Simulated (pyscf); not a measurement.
Structures and frequencies: ωB97X-D3(BJ)/def2-SVP in PySCF.

Question: For the elementary gas-phase step H₂N–SiH₂–Cl + H• -> H₂N–SiH₂• + HCl (doublet surface; Cl–Si broken, Cl–H formed), what barrier and reaction energy does ωB97M-D3(BJ)/def2-TZVP give, measured from the separated reactants?

Answer: ΔE‡ = 1.02 eV, ΔE = +0.45 eV. Zero-point energy shifts the barrier by +0.02 eV. It is an atom transfer, with an imaginary mode of 720i cm⁻¹. The same reactants have a lower exit, to H₂N–SiH•–Cl + H₂ (barrier +0.23 eV at ωB97M-D3(BJ)/def2-TZVP, against +1.02 eV here). Another saddle between the same species, by other bonds, lies lower (0.67 eV against 1.02 eV at ωB97M-D3(BJ)/def2-TZVP). The angle at the transferred Cl is 178°.
